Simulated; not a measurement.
The gradient vanishes at this geometry of [water]+.

```xyz
3

O     -0.0524     0.3914     0.0000
H     -0.7935    -0.3053     0.0000
H      0.8457    -0.0861     0.0000
```
Charge +1, spin multiplicity 2.

Minimum or saddle, according to PBE-D3(BJ)/def2-TZVP, unrestricted?

Minimum. Modes (cm⁻¹): 1410, 3224, 3272. The finite-difference Hessian keeps the D3 coordination weights fixed. At this point <S²> = 0.75.
